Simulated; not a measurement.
Reaction: C3H7Br (2-bromopropane, SMILES CC(C)Br) → C3H7 (SMILES C[CH]C, doublet) + Br (doublet) (the Br-C bond breaks)
Each species at its own B3LYP-D3(BJ)/def2-TZVP minimum.

Total energies in hartree. UHF or UKS for unpaired electrons; spin-orbit terms are left out. Correlated methods leave the cores frozen (noble-gas shells, and filled d and f shells in the p block). No relativity. Spin-orbit terms, left out, reach several kcal/mol for Br and I, and more for heavier atoms.

| species | HF/cc-pVTZ | CCSD(T)/cc-pVTZ | HF/cc-pVQZ | CCSD(T)/cc-pVQZ | CCSD(T)/cc-pVDZ | CCSDT(Q)/cc-pVDZ |
|---|---|---|---|---|---|---|
| 1: C3H7Br (2-bromopropane, SMILES CC(C)Br) | -2690.19234 | -2690.96582 | -2690.20280 | -2691.02326 | -2690.70399 | -2690.70593 |
| 2: C3H7 (SMILES C[CH]C, doublet) | -117.67919 | -118.24596 | -117.68682 | -118.28099 | -118.11766 | -118.11923 |
| 3: Br (doublet) | -2572.44509 | -2572.60263 | -2572.44802 | -2572.62195 | -2572.47590 | -2572.47619 |

Question: Work out the bond dissociation energy (0 K, harmonic B3LYP-D3(BJ) zero-point energies) in kJ/mol: take Hartree-Fock from cc-pVQZ, extrapolate the CCSD(T) correlation energy as X^-3 (X = 3, 4), and add CCSDT(Q) - CCSD(T) in cc-pVDZ. The further terms named in the bracket sum to -0.00626 hartree. 1 hartree = 2625.5 kJ/mol.

Answer: 
Species 1: correlation (64·(-0.82046) - 27·(-0.77348))/37 = -0.85474; step -0.00194; E1 = -2690.20280 + (-0.85474) + (-0.00194) = -2691.05948
Species 2: correlation (64·(-0.59417) - 27·(-0.56677))/37 = -0.61416; step -0.00157; E2 = -117.68682 + (-0.61416) + (-0.00157) = -118.30255
Species 3: correlation (64·(-0.17393) - 27·(-0.15754))/37 = -0.18589; step -0.00029; E3 = -2572.44802 + (-0.18589) + (-0.00029) = -2572.63420
-1·E1 +1·E2 +1·E3 -0.00626 = 0.11647 hartree = 305.8 kJ/mol.
